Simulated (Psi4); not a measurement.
# U-wB97X/def2-TZVPP run of AlH2O (SMILES [O][AlH2])

What is the vertical ionisation energy of AlH2O at U-wB97X/def2-TZVPP? 

The results are computed with Psi4 1.11.

## Step 1: The system as given

AlH2O has 4 atoms, charge 0, and is taken as a doublet. As SMILES, `[O][AlH2]`. Geometry: relaxed at PBE0-D4/def2-TZVP.

Bond lengths: O1–Al2 1.727 Å, Al2–H3 1.578 Å, Al2–H4 1.578 Å. Angles: O1–Al2–H3 115.8°, O1–Al2–H4 115.8°, H3–Al2–H4 128.3°.

## Step 2: A single-point energy at U-wB97X/def2-TZVPP

File alh2o.xyz:

```xyz
4
AlH2O
O      0.062600    -0.856300     1.401400
Al     0.011300     0.029900    -0.080400
H     -1.149600    -0.360800    -1.076000
H      1.131100     1.126800    -0.265300
```

File run.py:

```python
import psi4

psi4.set_memory('1600 MB')
psi4.set_num_threads(1)
psi4.set_output_file('psi4.out', False)

with open('alh2o.xyz') as f:
    atoms = ''.join(f.readlines()[2:])
m = psi4.geometry('0 2\n' + atoms + 'symmetry c1\nno_reorient\nno_com')

options = {'basis': 'def2-TZVPP', 'reference': 'uks', 'puream': True, 'e_convergence': 1e-09, 'd_convergence': 1e-08, 'scf_type': 'pk', 'dft_radial_points': 99, 'dft_spherical_points': 590, 'maxiter': 200}
psi4.set_options(options)

e_tot, wfn = psi4.energy("wb97x", return_wfn=True)
psi4.oeprop(wfn, "QUADRUPOLE", "DIPOLE", "MULLIKEN_CHARGES", title="WB97X")
print(f'total energy {e_tot:.8f} hartree = {e_tot * 27.211386:.5f} eV')
```

On the command line:

```sh
$ python run.py
```

psi4.out, cut to the lines that bear on the results:

```text
[...]
  Running in c1 symmetry.
[...]
  Nuclear repulsion =   43.785130971524083
[...]
  Multiplicity = 2
[...]
  Nalpha       = 12
  Nbeta        = 11
[...]
    Number of basis functions: 101
[...]
   @UKS iter   1:  -318.37017945199614   -5.29082e-01   9.00779e-03 ADIIS/DIIS
[...]
   @UKS iter  15:  -318.81482061034882   -2.04636e-12   3.66302e-09 DIIS
[...]
   @S^2 Observed:                7.545891459E-01
[...]
    Orbital Energies [Eh]
    ---------------------
    Alpha Occupied:
       1A    -56.051927     2A    -19.235069     3A     -4.252857
       4A     -2.807321     5A     -2.800346     6A     -2.798536
       7A     -1.087809     8A     -0.547267     9A     -0.522228
      10A     -0.464953    11A     -0.457335    12A     -0.420706
    Alpha Virtual:
      13A      0.021715    14A      0.083171    15A      0.098926
      16A      0.162988    17A      0.193495    18A      0.213789
      19A      0.260239    20A      0.260369    21A      0.275714
      22A      0.300775    23A      0.332017    24A      0.371727
      25A      0.426873    26A      0.497611    27A      0.538059
[...]
  @UKS Final Energy:  -318.81482061034882
   => Energetics <=
    Nuclear Repulsion Energy =             43.7851309715240831
    One-Electron Energy =                -529.0703859101374746
    Two-Electron Energy =                 187.0482657513003630
    DFT Exchange-Correlation Energy =     -20.5778314230358284
    Empirical Dispersion Energy =           0.0000000000000000
    VV10 Nonlocal Energy =                  0.0000000000000000
    Total Energy =                       -318.8148206103488747
[...]
 Multipole Moments:
 ------------------------------------------------------------------------------------
     Multipole            Electronic (a.u.)      Nuclear  (a.u.)        Total (a.u.)
 ------------------------------------------------------------------------------------
 L = 1.  Multiply by 2.5417464519 to convert [e a0] to [Debye]
 Dipole X            :         -1.2084909            1.1890157           -0.0194752
 Dipole Y            :         11.1021132          -10.7633131            0.3388001
 Dipole Z            :        -17.2429534           16.6762661           -0.5666872
 Magnitude           :                                                    0.6605295
 L = 2.  Multiply by 1.3450342976 to convert [e a0^2] to [Debye ang]
 Quadrupole XX       :        -23.8600885            9.4061041          -14.4539844
 Quadrupole XY       :         -5.9223040            4.5168843           -1.4054197
[...]
  Mulliken Charges: (a.u.)
   Center  Symbol    Alpha    Beta     Spin     Total
       1     O     4.64559  3.68126  0.96433 -0.32686
       2    AL     6.18237  6.20394 -0.02158  0.61369
       3     H     0.58602  0.55740  0.02862 -0.14341
       4     H     0.58602  0.55740  0.02862 -0.14342
   Total alpha = 12.00000, Total beta = 11.00000, Total charge =  0.00000
```

On the terminal:

```text
total energy -318.81482061 hartree = -8675.39315 eV
```

It took 24 s on 1 thread of Intel Xeon Platinum 8375C at 2.90GHz (Ice Lake), shared host; peak memory 0.79 GiB.

## Step 3: The singlet cation: energy and gradient at wB97X/def2-TZVPP

File alh2o.json:

```json
{
 "schema_name": "qcschema_input",
 "schema_version": 1,
 "molecule": {
  "schema_name": "qcschema_molecule",
  "schema_version": 2,
  "symbols": ["O", "Al", "H", "H"],
  "geometry": [0.11829686, -1.61817248, 2.64826219, 0.02135391, 0.05650281, -0.15193398, -2.17242915, -0.68181319, -2.03334531, 2.13746922, 2.1293434, -0.50134434],
  "molecular_charge": 1,
  "molecular_multiplicity": 1,
  "fix_symmetry": "c1",
  "fix_com": true,
  "fix_orientation": true
 },
 "driver": "gradient",
 "model": {
  "method": "wb97x",
  "basis": "def2-TZVPP"
 },
 "keywords": {
  "reference": "rks",
  "puream": true,
  "e_convergence": 1e-09,
  "d_convergence": 1e-08,
  "scf_type": "pk",
  "dft_radial_points": 99,
  "dft_spherical_points": 590,
  "scf_properties": ["MULLIKEN_CHARGES", "WIBERG_LOWDIN_INDICES", "MAYER_INDICES"]
 }
}
```

On the command line:

```sh
$ psi4 --qcschema alh2o.json -n 1 --memory 1600MB
```

stdout, cut to the lines that bear on the results:

```text
[...]
  Running in c1 symmetry.
[...]
  Nuclear repulsion =   43.785131009118416
[...]
  Multiplicity = 1
[...]
  Nalpha       = 11
  Nbeta        = 11
[...]
    Number of basis functions: 101
[...]
   @RKS iter   1:  -317.86789162286090   -2.67944e-02   8.76861e-03 ADIIS/DIIS
[...]
   @RKS iter  13:  -318.34258098070728   -3.69482e-12   1.92721e-09 DIIS
[...]
  @RKS Final Energy:  -318.34258098070728
   => Energetics <=
    Nuclear Repulsion Energy =             43.7851310091184160
    One-Electron Energy =                -522.2831084884767279
    Two-Electron Energy =                 180.5337341694745703
    DFT Exchange-Correlation Energy =     -20.3783376708235586
    Empirical Dispersion Energy =           0.0000000000000000
    VV10 Nonlocal Energy =                  0.0000000000000000
    Total Energy =                       -318.3425809807072824
[...]
 Multipole Moments:
 ------------------------------------------------------------------------------------
     Multipole            Electronic (a.u.)      Nuclear  (a.u.)        Total (a.u.)
 ------------------------------------------------------------------------------------
 L = 1.  Multiply by 2.5417464519 to convert [e a0] to [Debye]
 Dipole X            :         -1.1778868            1.1890158            0.0111290
 Dipole Y            :         10.9960642          -10.7633131            0.2327511
 Dipole Z            :        -17.1230759           16.6762661           -0.4468097
 Magnitude           :                                                    0.5039205
[...]
  Mulliken Charges: (a.u.)
   Center  Symbol    Alpha    Beta     Spin     Total
       1     O     3.98717  3.98717  0.00000  0.02567
       2    AL     6.10939  6.10939  0.00000  0.78121
       3     H     0.45171  0.45171  0.00000  0.09658
       4     H     0.45173  0.45173  0.00000  0.09655
   Total alpha = 11.00000, Total beta = 11.00000, Total charge =  1.00000
  Mayer Bond Indices:
[...]
  -Total Gradient:
     Atom            X                  Y                   Z
    ------   -----------------  -----------------  -----------------
       1        0.000303633860    -0.005220458158     0.008731128328
       2       -0.000104810598     0.001998018314    -0.003328951531
       3        0.007594260620     0.006607246562     0.000069051282
       4       -0.007790211836    -0.003431930767    -0.005392276185
[...]
```

The result, in JSON:

```text
{
 "driver": "gradient",
 "model": {
  "method": "wb97x",
  "basis": "def2-TZVPP"
 },
 "success": true,
 "return_result": [0.00030363385990454057, -0.005220458157664885, 0.008731128328466634, -0.00010481059794319181, 0.0019980183144187105, -0.003328951531340156, 0.007594260620214406, 0.006607246562396706, 6.905128210332734e-05, -0.007790211835900666, -0.0034319307668324098, -0.005392276184832149],
 "properties": {
  "calcinfo_nbasis": 101,
  "calcinfo_nmo": 101,
  "calcinfo_nalpha": 11,
  "calcinfo_nbeta": 11,
  "calcinfo_natom": 4,
  "nuclear_repulsion_energy": 43.785131009118416,
  "return_energy": -318.3425809807073,
  "return_gradient": [0.00030363385990454057, -0.005220458157664885, 0.008731128328466634, -0.00010481059794319181, 0.0019980183144187105, -0.003328951531340156, 0.007594260620214406, 0.006607246562396706, 6.905128210332734e-05, -0.007790211835900666, -0.0034319307668324098, -0.005392276184832149],
  "scf_one_electron_energy": -522.2831084884767,
  "scf_two_electron_energy": 180.53373416947457,
  "scf_xc_energy": -20.37833767082356,
  "scf_dipole_moment": [0.011128956509103727, 0.2327510784396818, -0.4468097279372216],
  "scf_total_energy": -318.3425809807073,
  "scf_total_gradient": [0.00030363385990454057, -0.005220458157664885, 0.008731128328466634, -0.00010481059794319181, 0.0019980183144187105, -0.003328951531340156, 0.007594260620214406, 0.006607246562396706, 6.905128210332734e-05, -0.007790211835900666, -0.0034319307668324098, -0.005392276184832149],
  "scf_iterations": 13
 }
}
```

It took 23 s on 1 thread of Intel Xeon Platinum 8375C at 2.90GHz (Ice Lake), shared host; peak memory 0.79 GiB.

## Step 4: Summary of results

At U-wB97X/def2-TZVPP:

```
                                          quantity          value
                       doublet AlH2O: total energy  -318.81482 Eh
                      doublet AlH2O: dipole moment         1.68 D
 doublet AlH2O: HOMO energy (highest over α and β)      -11.45 eV
  doublet AlH2O: LUMO energy (lowest over α and β)       -1.95 eV
                               doublet AlH2O: ⟨S²⟩          0.755
                      singlet cation: total energy  -318.34258 Eh
                       singlet cation: HOMO energy      -19.25 eV
                       singlet cation: LUMO energy      -12.49 eV
                     singlet cation: HOMO–LUMO gap        6.75 eV
          singlet cation: largest force on an atom     0.523 eV/Å
vertical ionisation energy (to the singlet cation)      12.850 eV
```

In words: Removing an electron at fixed nuclei costs 12.85 eV (1240 kJ/mol). Only the singlet of the ionised species was computed; a triplet could lie lower. Mulliken charges (doublet AlH2O) run from -0.33 on O1 to +0.61 on Al2.
